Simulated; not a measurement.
We consider wurtzite ZnSe (metastable phase), described by r²SCAN (PAW).

Settings: plane-wave cutoff 560 eV, 12×12×6 k mesh (along the axes of the cell as run), Fermi–Dirac smearing 0.01 eV, scalar-relativistic PAW data made under PBE.

The cell is scaled about its equilibrium volume:

Shape and atoms are relaxed at each volume.

```json
[
 {"V (Å³/atom)": "21.846", "P (GPa)": "2.90", "direct gap at Γ (eV)": "2.096", "c (Å)": "6.489", "a (Å)": "3.943"},
 {"V (Å³/atom)": "22.301", "P (GPa)": "1.37", "direct gap at Γ (eV)": "2.006", "c (Å)": "6.530", "a (Å)": "3.972"},
 {"V (Å³/atom)": "22.756", "P (GPa)": "0.00", "direct gap at Γ (eV)": "1.919", "c (Å)": "6.571", "a (Å)": "3.999"},
 {"V (Å³/atom)": "23.211", "P (GPa)": "-1.23", "direct gap at Γ (eV)": "1.833", "c (Å)": "6.612", "a (Å)": "4.027"},
 {"V (Å³/atom)": "23.667", "P (GPa)": "-2.34", "direct gap at Γ (eV)": "1.751", "c (Å)": "6.653", "a (Å)": "4.054"}
]
```

A straight line through the gaps at Γ against ln V gives a volume deformation potential dE_g(Γ)/d ln V of -4.3 eV: the gap at Γ widens under compression.

Note: the bulk modulus comes from volumes at which shape and atoms were relaxed.

Spin–orbit coupling is not included.
